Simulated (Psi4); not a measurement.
# C4H10S (SMILES CC(C)CS) at HF/STO-3G

Aim: the energy change on altering one bond length of C4H10S at HF/STO-3G, from 2 runs. 

The calculation is run with Psi4 1.11.

2 further runs of the same task are left out: 2 set aside as unsound or not needed.

## 1. The molecule

The species is C4H10S (15 atoms), meant as a singlet with charge 0. As SMILES, `CC(C)CS`. Geometry: relaxed at PBE0-D4/def2-TZVP. This is one conformer, not always the lowest.

Bond lengths: C1–C2 1.522 Å, C2–C3 1.522 Å, C2–C4 1.524 Å, C4–S5 1.818 Å, C1–H6 1.092 Å, C1–H7 1.095 Å, C1–H8 1.092 Å, C2–H9 1.097 Å, C3–H10 1.093 Å, C3–H11 1.095 Å, C3–H12 1.092 Å, C4–H13 1.091 Å, C4–H14 1.094 Å, S5–H15 1.341 Å. Some angles: C1–C2–C3 110.9°, C1–C2–C4 112.1°, C3–C2–C4 109.4°, C2–C4–S5 110.7°, C1–C2–H9 108.5°, C3–C2–H9 108.3°, C4–C2–H9 107.6°, C2–C1–H6 112.0°, C2–C1–H7 110.5°, C2–C1–H8 110.7°.

## 2. Energy and forces at HF/STO-3G

Contents of c4h10s.dat:

```
memory 1600 mb

molecule {
  0 1
  C     -1.056000    -0.674500     0.878000
  C      0.232300    -0.022700     0.397700
  C      1.263900    -1.075300     0.015900
  C     -0.002200     0.908500    -0.785200
  S     -1.078400     2.294700    -0.308900
  H     -1.799000     0.064600     1.183900
  H     -1.499300    -1.281100     0.081800
  H     -0.862800    -1.330600     1.729900
  H      0.643000     0.580300     1.217100
  H      2.207500    -0.619700    -0.294600
  H      0.900500    -1.693400    -0.811100
  H      1.472000    -1.739200     0.858200
  H      0.951100     1.311200    -1.132100
  H     -0.465300     0.354500    -1.606500
  H     -0.981000     2.972600    -1.462400
  symmetry c1
  no_reorient
  no_com
}

set {
  puream        true
  e_convergence 1e-09
  d_convergence 1e-08
  scf_type      pk
}

e, wfn = gradient('scf/STO-3G', return_wfn=True)
oeprop(wfn, 'MULLIKEN_CHARGES', 'WIBERG_LOWDIN_INDICES', 'DIPOLE')
print_variables()
```

Run with:

```console
$ psi4 -i c4h10s.dat -o c4h10s.out -n 1
```

c4h10s.out:

```text
[...]
  Running in c1 symmetry.
[...]
  Nuclear repulsion =  235.629546044364105
[...]
  Multiplicity = 1
[...]
  Nalpha       = 25
  Nbeta        = 25
[...]
    Number of basis functions: 39
[...]
   @RHF iter   1:  -548.59246473779513   -4.25056e+00   5.52924e-03 ADIIS/DIIS
[...]
   @RHF iter  10:  -548.63285679692069    7.95808e-13   1.72425e-09 DIIS
[...]
    Orbital Energies [Eh]
    ---------------------
    Doubly Occupied:
       1A    -90.732062     2A    -11.054280     3A    -11.041954
       4A    -11.034633     5A    -11.032313     6A     -8.635121
       7A     -6.267587     8A     -6.265253     9A     -6.262208
      10A     -1.058551    11A     -0.942438    12A     -0.894660
      13A     -0.808598    14A     -0.728707    15A     -0.605412
      16A     -0.572735    17A     -0.550898    18A     -0.515639
      19A     -0.505146    20A     -0.478704    21A     -0.441442
      22A     -0.431056    23A     -0.410297    24A     -0.351391
      25A     -0.254603
[...]
  @RHF Final Energy:  -548.63285679692069
   => Energetics <=
    Nuclear Repulsion Energy =            235.6295460443641048
    One-Electron Energy =               -1224.7734253986889144
    Two-Electron Energy =                 440.5110225574040896
    Total Energy =                       -548.6328567969206915
[...]
  -Total Gradient:
     Atom            X                  Y                   Z
    ------   -----------------  -----------------  -----------------
       1        0.022569354747     0.014519744683    -0.006254314774
       2       -0.011579648692    -0.012655819418    -0.014439066219
       3       -0.016755929881     0.021766541597     0.005164466488
       4        0.013392989311    -0.024101481477     0.016167912523
       5       -0.001334667543    -0.002474726905     0.005433090849
       6       -0.005241600516     0.002579542329     0.001598667596
       7       -0.003176754068    -0.003901543896    -0.005474993829
       8        0.000617480933    -0.003821631339     0.004560928228
       9        0.001976655380     0.004273354624     0.003287820642
      10        0.005966083020     0.001390513243    -0.002095674410
      11       -0.002259807718    -0.004525973945    -0.005286895953
      12        0.000854914993    -0.003679506225     0.004150616717
[...]
 Multipole Moments:
 ------------------------------------------------------------------------------------
     Multipole            Electronic (a.u.)      Nuclear  (a.u.)        Total (a.u.)
 ------------------------------------------------------------------------------------
 L = 1.  Multiply by 2.5417464519 to convert [e a0] to [Debye]
 Dipole X            :         26.7939048          -26.5689824            0.2249224
 Dipole Y            :        -57.1124016           56.9759986           -0.1364031
 Dipole Z            :          3.7576818           -4.0436360           -0.2859542
 Magnitude           :                                                    0.3885430
[...]
  Mulliken Charges: (a.u.)
   Center  Symbol    Alpha    Beta     Spin     Total
       1     C     3.08849  3.08849  0.00000 -0.17699
       2     C     3.00973  3.00973  0.00000 -0.01945
       3     C     3.08657  3.08657  0.00000 -0.17314
       4     C     3.09143  3.09143  0.00000 -0.18286
       5     S     7.95175  7.95175  0.00000  0.09650
       6     H     0.46885  0.46885  0.00000  0.06231
       7     H     0.47302  0.47302  0.00000  0.05396
       8     H     0.47171  0.47171  0.00000  0.05657
       9     H     0.47341  0.47341  0.00000  0.05319
      10     H     0.47232  0.47232  0.00000  0.05536
      11     H     0.47300  0.47300  0.00000  0.05400
[...]
```

Run time: 2.4 s. Hardware: 1 thread of Intel Xeon Platinum 8488C (Sapphire Rapids), shared host; peak memory 0.18 GiB.

## 3. The distorted shape at the same level

Contents of c4h10s.py:

```python
import psi4

psi4.set_memory('1600 MB')
psi4.set_num_threads(1)
psi4.core.set_output_file('run.log', False)

geom = psi4.geometry("""
0 1
C
C 1 1.521594
C 2 1.522477 1 110.89703
C 2 1.523606 1 112.12113 3 122.61412
S 4 1.818411 2 110.7103 1 63.22245
H 1 1.091738 2 112.00355 3 178.36156
H 1 1.09472 6 107.65769 2 -121.70345
H 1 1.092487 6 107.96502 7 -116.1536
H 2 1.2617 1 108.45937 6 59.58607
H 3 1.092869 2 111.59598 9 -58.93485
H 3 1.094548 10 107.90341 2 121.94072
H 3 1.092492 10 107.93406 11 116.02732
H 4 1.091461 2 109.74459 9 63.94022
H 4 1.093577 13 108.54688 2 -119.99476
H 5 1.341491 4 96.7205 13 53.45594
units angstrom
symmetry c1
""")

psi4.set_options({
    'basis': 'STO-3G',
    'puream': True,
    'e_convergence': 1e-09,
    'd_convergence': 1e-08,
    'scf_type': 'pk',
})

e, wfn = psi4.gradient("hf", molecule=geom, return_wfn=True)
print('gradient / Eh bohr^-1')
print(e.np.round(6))
print(f'energy = {wfn.energy():.10f} Eh')
```

Run with:

```console
$ python c4h10s.py
```

run.log (excerpt; [...] marks lines left out):

```text
[...]
  Running in c1 symmetry.
[...]
  Nuclear repulsion =  234.894035354318277
[...]
  Multiplicity = 1
[...]
  Nalpha       = 25
  Nbeta        = 25
[...]
    Number of basis functions: 39
[...]
   @RHF iter   1:  -548.57244157174387   -4.33686e+00   5.62090e-03 DIIS/ADIIS
[...]
   @RHF iter  10:  -548.61415602371494   -4.54747e-13   1.95084e-09 DIIS
[...]
  @RHF Final Energy:  -548.61415602371494
   => Energetics <=
    Nuclear Repulsion Energy =            234.8940353543182766
    One-Electron Energy =               -1223.3694504827176388
    Two-Electron Energy =                 439.8612591046844500
    Total Energy =                       -548.6141560237149406
[...]
 Multipole Moments:
 ------------------------------------------------------------------------------------
     Multipole            Electronic (a.u.)      Nuclear  (a.u.)        Total (a.u.)
 ------------------------------------------------------------------------------------
 L = 1.  Multiply by 2.5417464519 to convert [e a0] to [Debye]
 Dipole X            :          1.7180834           -1.4992569            0.2188265
 Dipole Y            :          7.9703063           -8.2402785           -0.2699722
 Dipole Z            :          0.5525116           -0.3427031            0.2098085
 Magnitude           :                                                    0.4059429
[...]
  -Total Gradient:
     Atom            X                  Y                   Z
    ------   -----------------  -----------------  -----------------
       1        0.000690894595     0.001636200014     0.026961210952
       2        0.092136340711    -0.049484055939    -0.039020251121
       3        0.003664373811     0.026344037448    -0.007730996151
       4       -0.017440482684    -0.026589767327    -0.005421979080
       5       -0.004895398518    -0.000989502360    -0.003947367808
       6        0.000162587279     0.004786704883    -0.003591644751
       7        0.005848399140    -0.002855040980    -0.002954351973
       8       -0.004673606865    -0.002952413277    -0.002313904207
       9       -0.083965584403     0.047265429723     0.032836209900
      10       -0.000290043779    -0.001174708574     0.006337687846
      11        0.005363788164    -0.004163950840    -0.001879055558
      12       -0.004370484992    -0.002798689299    -0.002181553606
[...]
```

The script printed:

```text
gradient / Eh bohr^-1
[[ 0.000691  0.001636  0.026961]
 [ 0.092136 -0.049484 -0.03902 ]
 [ 0.003664  0.026344 -0.007731]
 [-0.01744  -0.02659  -0.005422]
 [-0.004895 -0.00099  -0.003947]
 [ 0.000163  0.004787 -0.003592]
 [ 0.005848 -0.002855 -0.002954]
 [-0.004674 -0.002952 -0.002314]
 [-0.083966  0.047265  0.032836]
 [-0.00029  -0.001175  0.006338]
 [ 0.005364 -0.004164 -0.001879]
 [-0.00437  -0.002799 -0.002182]
 [-0.001564  0.003916  0.003273]
 [ 0.003611  0.001486 -0.003976]
 [ 0.005722  0.005574  0.00361 ]]
energy = -548.6141560237 Eh
```

Wall time 2.4 s (1 thread of Intel Xeon Platinum 8488C (Sapphire Rapids), shared host); peak memory 0.18 GiB.

## 4. Summary of results

Level: HF/STO-3G.

| quantity | value |
| --- | --- |
| first shape: total energy | -548.63286 Eh |
| first shape: dipole moment | 0.99 D |
| first shape: HOMO energy | -6.93 eV |
| first shape: LUMO energy | 12.45 eV |
| first shape: HOMO–LUMO gap | 19.38 eV |
| first shape: largest force on an atom | 1.644 eV/Å |
| distorted shape: total energy | -548.61416 Eh |
| distorted shape: dipole moment | 1.03 D |
| distorted shape: HOMO energy | -6.93 eV |
| distorted shape: LUMO energy | 12.33 eV |
| distorted shape: HOMO–LUMO gap | 19.26 eV |
| distorted shape: largest force on an atom | 5.740 eV/Å |
| energy change with the C2–H9 bond stretched from 1.097 to 1.262 Å | 0.509 eV |

**Reading.** With the C2–H9 bond stretched from 1.097 to 1.262 Å the energy rises by 0.51 eV (11.7 kcal/mol). The first shape isn't relaxed at this level, so the change isn't measured from a minimum. The minimal basis adds a large error of its own. The largest force (first shape) is 1.64 eV/Å: the shape isn't a stationary point for this species at this level.
